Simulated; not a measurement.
**One shape, several levels: MgH2S (SMILES [MgH][SH])**

Wanted: a comparison of 6 runs (CAM-B3LYP/STO-3G, PBE0/STO-3G, UB3LYP/STO-3G, r2SCAN0/STO-3G, BCCD(T)/STO-3G, CCSDT(Q)/STO-3G) of MgH2S. 

Program for the calculation: unnamed code.

46 further runs of the same task are left out: 46 set aside as unsound or not needed.

**1. The structure to begin with**

The species is MgH2S (4 atoms), meant as a singlet with charge 0. SMILES: `[MgH][SH]`. The H3–Mg1 distance was set to 3.387 Å, away from the relaxed value. At this shape a bond of the SMILES string is far longer than usual.

Bond lengths: Mg1–S2 2.296 Å, S2–H4 1.345 Å. Angles: Mg1–S2–H4 92.9°.

**2. The energy at CAM-B3LYP/STO-3G (run 1)**

Contents of in.yaml:

```yaml
basis:
  gaussian:
    orbitals: STO-3G
crystal:
  periodic: [false, false, false]
  atoms:
    - symbol: Mg
      position_ang: [-0.414699, 0.543896, -0.718197]
    - symbol: S
      position_ang: [-0.944799, 2.321196, -2.071297]
    - symbol: H
      position_ang: [0.342700, -2.097900, 1.261800]
    - symbol: H
      position_ang: [-0.063799, 3.135296, -1.462697]
hamiltonian:
  xc: {name: CAM-B3LYP}
accuracy: high
```

Run with:

```bash
$ dft run in.yaml --threads 1 --pin off --max-ram 2610MiB --events-out events.jsonl --progress --plain --runs-dir runs
```

The program printed:

```text
Warning: RAYON_NUM_THREADS=1 ignored (pool sized by the plan → 1); use --threads N
Functional definition: CAM-B3LYP
  name "CAM-B3LYP"
  parameter alpha = 0.19
  parameter beta = 0.46
  parameter omega = 0.33/bohr
  parameter ac = 0.81
  exchange = (1 - alpha - beta)*b88_x + beta*b88_x_sr(omega) + alpha*exact_x + beta*exact_x_lr(omega)
  correlation = (1 - ac)*vwn5_c + ac*lyp_c
333 factors; integrals over basis functions are off by at most 1.5e-7 eV
147 factors; integrals over basis functions are off by at most 1.9e-9 eV
mean field evaluation 1: about -16110.9419 eV, gradient 2.1e1 eV
mean field evaluation 2: about -16100.9453 eV, gradient 2.3e1 eV
mean field evaluation 4: about -16115.7180 eV, gradient 7.6e0 eV
mean field evaluation 8: about -16116.2094 eV, gradient 6.1e-1 eV
mean field evaluation 16: about -16116.2020 eV, gradient 5.6e-4 eV
mean field -16116.20196769 eV, -592.2594983584 hartree, gradient 1.0e-8 eV, S^2 0.000000; 0 other end points of the search recorded, 0 dependent functions left out
reference -16116.20198269 eV, -592.2594989099 hartree; 15, 15 occupied and 5, 5 virtual orbitals, 333 factors
Total energy: -16116.20198269 eV, -592.2594989099 hartree
```

It took 1.3 s on 1 thread of AMD EPYC 7R43 (Zen 3), shared host; peak memory 0.11 GiB.

**3. A single-point energy at PBE0/STO-3G (run 2)**

in.yaml: that of step 2 with these lines changed.

```diff
@@ -1,4 +1 @@
-basis:
-  gaussian:
-    orbitals: STO-3G
 crystal:
@@ -14,4 +11,7 @@
       position_ang: [-0.063799, 3.135296, -1.462697]
+basis:
+  gaussian:
+    orbitals: STO-3G
 hamiltonian:
-  xc: {name: CAM-B3LYP}
+  xc: {name: PBE0}
 accuracy: high
```

Run with:

```bash
$ dft run in.yaml --threads 1 --pin off --max-ram 2610MiB --events-out events.jsonl --progress --plain --runs-dir runs
```

The program printed:

```text
Warning: RAYON_NUM_THREADS=1 ignored (pool sized by the plan → 1); use --threads N
Functional definition: PBE0
  name "PBE0"
  parameter a = 0.25
  parameter kappa = 0.804
  parameter beta = 0.06672455060314922
  exchange = (1 - a)*pbe_x(kappa = kappa, mu = beta*pi^2/3) + a*exact_x
  correlation = pbe_c(beta = beta)
333 factors; integrals over basis functions are off by at most 1.5e-7 eV
mean field evaluation 1: about -16105.1096 eV, gradient 2.3e1 eV
mean field evaluation 2: about -16093.6433 eV, gradient 3.0e1 eV
mean field evaluation 4: about -16108.9342 eV, gradient 1.8e1 eV
mean field evaluation 8: about -16108.9322 eV, gradient 1.8e1 eV
mean field evaluation 16: about -16111.1671 eV, gradient 2.3e-8 eV
mean field -16111.16714057 eV, -592.0744718745 hartree, gradient 2.5e-8 eV, S^2 0.000000; 0 other end points of the search recorded, 0 dependent functions left out
reference -16111.16714211 eV, -592.0744719313 hartree; 15, 15 occupied and 5, 5 virtual orbitals, 333 factors
Total energy: -16111.16714211 eV, -592.0744719313 hartree
```

It took 1.4 s on 1 thread of AMD EPYC 7R43 (Zen 3), shared host; peak memory 0.11 GiB.

Runs 3 to 5 aren't shown in full; the table further down has their settings and results.

**4. The energy at CCSDT(Q)/STO-3G (run 6)**

Contents of job.yaml:

```yaml
crystal:
  periodic: [false, false, false]
  atoms:
    - {symbol: Mg, position_ang: [-0.414699, 0.543896, -0.718197]}
    - {symbol: S, position_ang: [-0.944799, 2.321196, -2.071297]}
    - {symbol: H, position_ang: [0.342700, -2.097900, 1.261800]}
    - {symbol: H, position_ang: [-0.063799, 3.135296, -1.462697]}
basis:
  gaussian: {orbitals: STO-3G}
correlation: {method: ccsdt_q, frozen_orbitals: {H: 0, Mg: 1, S: 5}}
accuracy: high
scf: {omitted_lower_state_checks: [cluster_reference, increment]}
```

Run with:

```bash
$ dft run job.yaml --threads 1 --pin off --max-ram 2610MiB --events-out events.jsonl --progress --plain --runs-dir runs
```

The program printed:

```text
Warning: RAYON_NUM_THREADS=1 ignored (pool sized by the plan → 1); use --threads N
[... 11 lines left out ...]
6 core orbitals not correlated: weight in the atoms' cores, before any rotation towards them, 1.000 or more for the frozen orbitals, at most 0.000 for the correlated occupied ones
[... 36 lines left out ...]
WARN: these amplitudes may be one of several solutions (largest doubles amplitude 0.90, level shift 7.49 eV)
Total energy: -16091.45483171 eV, -591.3500578855 hartree
Checks for a lower state left out: cluster_reference, increment
```

It took 0.72 s on 1 thread of AMD EPYC 7R43 (Zen 3), shared host.

**5. The series**

| run | level | frozen core orbitals | energy (Eh) | wall time |
| --- | --- | --- | --- | --- |
| 1 | CAM-B3LYP/STO-3G | – | -592.259499 | 1.3 s |
| 2 | PBE0/STO-3G | – | -592.074472 | 1.4 s |
| 3 | UB3LYP/STO-3G | – | -592.362802 | 3.6 s |
| 4 | r2SCAN0/STO-3G | – | -592.264616 | 1.9 s |
| 5 | BCCD(T)/STO-3G | 6 | -591.350445 | 0.26 s |
| 6 | CCSDT(Q)/STO-3G | 6 | -591.350058 | 0.72 s |

**6. Results**

```
                                          quantity          value
                               run 6: total energy  -591.35006 Eh
run 6: correlation energy (6 core orbitals frozen)     -188.7 mEh
                              run 6: T1 diagnostic          0.092
```

Totals of different functionals can't be ranked against each other. In runs 5, 6 the log says that unrestricted orbitals would lower the reference, so the values rest on an unstable closed-shell determinant (other closed-shell runs at this shape may share the fault). In runs 1, 2, 3, 4, 5, 6 the basis is minimal, so the values are rough. Spin contamination of the reference: run 3 ⟨S²⟩ = 0.80. Where it is this large, the reference is a mixture of spin states, and values that rest on it are in doubt. All runs together took 9.2 s, the longest 3.6 s.
